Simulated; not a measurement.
Geometry (Å), basis def2-TZVP:
```xyz
2

N      0.00000     0.00000    -0.12998
H      0.00000     0.00000     0.90986
```

Output of a run of the program:

```
WARN dft: RAYON_NUM_THREADS=1 ignored (pool sized by the plan → 1); use --threads N
Functional definition: PBE
integrals: 0.00 GiB planned
199 factors; their error is unknown
mean field: 0.05 GiB planned
mean field evaluation 1: about -1497.5676 eV, gradient 2.5e1 eV
mean field evaluation 2: about -1496.4744 eV, gradient 3.4e1 eV
mean field evaluation 4: about -1498.8354 eV, gradient 8.3e0 eV
mean field evaluation 8: about -1498.9067 eV, gradient 5.0e0 eV
mean field evaluation 16: about -1498.9373 eV, gradient 1.4e-5 eV
mean field -1498.93725283 eV, -55.0849280255 hartree, gradient 1.4e-5 eV, S^2 0.000000; 2 other end points of the search recorded, 0 dependent functions left out
the calculation of the forces begins
reference -1498.93726949 eV, -55.0849286377 hartree; 4, 4 occupied and 33, 33 virtual orbitals, 199 factors
relax step   1: F+E_penalty+E_count = -1498.93725283 eV  Δ(F+E_penalty+E_count) = +0.000e0 eV  max|allowed force component| = 4.210e-1 eV/Å  Δτ_max = 0.0000 Å  (57 SCF iters, accepted)
these checks for a lower state are left out or cut short: starts, cluster_reference, orbital_swaps, neighbouring_geometries, increment
integrals: 0.00 GiB planned
199 factors; their error is unknown
mean field: 0.05 GiB planned
mean field evaluation 32: about -1498.9394 eV, gradient 4.1e-3 eV
mean field -1498.93939981 eV, -55.0850069253 hartree, gradient 1.4e-5 eV, S^2 0.000000; 0 other end points of the search recorded, 0 dependent functions left out
the calculation of the forces begins
reference -1498.93941648 eV, -55.0850075382 hartree; 4, 4 occupied and 33, 33 virtual orbitals, 199 factors
relax step   2: F+E_penalty+E_count = -1498.93939981 eV  Δ(F+E_penalty+E_count) = -2.147e-3 eV  max|allowed force component| = 1.357e-1 eV/Å  Δτ_max = 0.0039 Å  (27 SCF iters, accepted)
these checks for a lower state are left out or cut short: starts, cluster_reference, orbital_swaps, neighbouring_geometries, increment
integrals: 0.00 GiB planned
199 factors; their error is unknown
mean field: 0.05 GiB planned
mean field -1498.93965805 eV, -55.0850164154 hartree, gradient 1.4e-5 eV, S^2 0.000000; 0 other end points of the search recorded, 0 dependent functions left out
the calculation of the forces begins
reference -1498.93967474 eV, -55.0850170287 hartree; 4, 4 occupied and 33, 33 virtual orbitals, 199 factors
relax step   3: F+E_penalty+E_count = -1498.93965805 eV  Δ(F+E_penalty+E_count) = -2.582e-4 eV  max|allowed force component| = 3.300e-3 eV/Å  Δτ_max = 0.0019 Å  (27 SCF iters, accepted)
these checks for a lower state are left out or cut short: starts, cluster_reference, orbital_swaps, neighbouring_geometries, increment
integrals: 0.00 GiB planned
199 factors; their error is unknown
mean field: 0.05 GiB planned
mean field -1498.93965820 eV, -55.0850164211 hartree, gradient 1.4e-5 eV, S^2 0.000000; 0 other end points of the search recorded, 0 dependent functions left out
the calculation of the forces begins
reference -1498.93967489 eV, -55.0850170344 hartree; 4, 4 occupied and 33, 33 virtual orbitals, 199 factors
relax step   4: F+E_penalty+E_count = -1498.93965820 eV  Δ(F+E_penalty+E_count) = -1.554e-7 eV  max|allowed force component| = 2.129e-5 eV/Å  Δτ_max = 0.0000 Å  (27 SCF iters, accepted)
integrals: 0.00 GiB planned
199 factors; their error is unknown
mean field: 0.05 GiB planned
mean field evaluation 64: about -1498.8132 eV, gradient 9.0e0 eV
mean field -1498.93965820 eV, -55.0850164211 hartree, gradient 1.4e-5 eV, S^2 0.000000; 3 other end points of the search recorded, 0 dependent functions left out
the calculation of the forces begins
reference -1498.93967489 eV, -55.0850170344 hartree; 4, 4 occupied and 33, 33 virtual orbitals, 199 factors
Total energy: -1498.93967489 eV, -55.0850170344 hartree
Atom 0 at    -0.000000    -0.000000    -0.135764 Å, force    -0.000000    -0.000000    -0.000021 eV/Å
Atom 1 at     0.000000     0.000000     0.915644 Å, force     0.000000     0.000000     0.000021 eV/Å
Dipole moment:     0.000000    -0.000000     0.329169 e Å
```

**Question.** Write an input that produces this run.

**Answer.** The run treats NH as a restricted closed-shell singlet (S² = 0), not in its ground state, which is the ³Σ⁻ triplet; the energy, bond length and dipole are those of this singlet. The input is not unique; one that fits is 
Input:
```yaml
crystal:
  periodic: [false, false, false]
  atoms:
    - {symbol: N, position_ang: [-0.00000000, -0.00000000, -0.12998002]}
    - {symbol: H, position_ang: [0.00000000, 0.00000000, 0.90986017]}
basis:
  gaussian:
    orbitals: def2-TZVP
hamiltonian:
  xc: {name: PBE}
relax: {f_tol: 0.003, max_steps: 100}
```
